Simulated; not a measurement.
**Al–Al–NH⁺, doublet: reading a ladder of total energies**

Geometry: that of the Al–Al–NH, triplet, kept fixed.

```xyz
4

Al    0.0000   -0.1195    2.9469
Al    0.0000    0.0778    0.3823
N     0.0000   -0.3025   -1.2742
H     0.0000    0.3442   -2.0551
```

Basis cc-pVDZ. Only valence electrons are correlated (noble-gas cores frozen), which leaves 11 electrons in 44 orbitals. R marks a restricted (for open shells ROHF) determinant, U an unrestricted one.

Full CI isn't at hand for all of this; UCCSDT(Q) serves as the reference, and is uncertain by the last step of the cluster series or more.

Unrestricted rows (U) aren't spin-pure: their determinants' ⟨S²⟩ exceeds S(S+1) by up to 0.42, so they mix in states of higher spin.

UCCSD has a T1 diagnostic of 0.086 and a largest doubles amplitude of 0.09.

Runs differ by some tens of microhartree through their thresholds and, for an open shell, their frozen cores, so steps under 0.03 kcal/mol mean nothing.

```json
{"level": "UHF", "total energy (hartree)": "-538.576895"}
{"level": "UMP2", "total energy (hartree)": "-538.778319"}
{"level": "UCCSD", "total energy (hartree)": "-538.824148"}
{"level": "UCCSD(T)", "total energy (hartree)": "-538.831320"}
{"level": "UCCSDT", "total energy (hartree)": "-538.832635"}
{"level": "UCCSDT(Q)", "total energy (hartree)": "-538.833365"}
```

Task: What is the correlation energy at UCCSDT(Q), and what share of it do UMP2 and UCCSDT recover?

Result: E(corr) = -538.833365 − (-538.576895) = -0.256470 hartree = -6.979 eV. UMP2: -0.201424 / -0.256470 = 78.54 %. UCCSDT: -0.255740 / -0.256470 = 99.72 %.

Task: By how many kcal/mol does UCCSD(T) miss UCCSDT(Q) (1 hartree = 627.509 kcal/mol), and which steps make up the rest?

Result: -538.831320 − (-538.833365) = 0.002045 hartree = 1.28 kcal/mol. Steps: UCCSDT − UCCSD(T) = -0.83, UCCSDT(Q) − UCCSDT = -0.46 kcal/mol. Differences between like states or geometries often cancel part of this.

Time and hardware: 115 timed runs behind this (inputs of 4 atoms) took 1.1 s to 5.8 min of wall time each (median 12 s), on one thread of Arm Neoverse V2. For example: CCSD(T)/cc-pVDZ (14 runs), 2.6 to 94 s each; CCSDT(Q)/cc-pVDZ (14 runs), 28 s to 5.8 min each. Launch command: `dft run in.yaml --threads 1 --pin off --events-out ev --progress --plain --max-ram 2393MiB`. The times give a sense of scale, and aren't a controlled comparison. The hosts were shared with other jobs. The program was a development build.
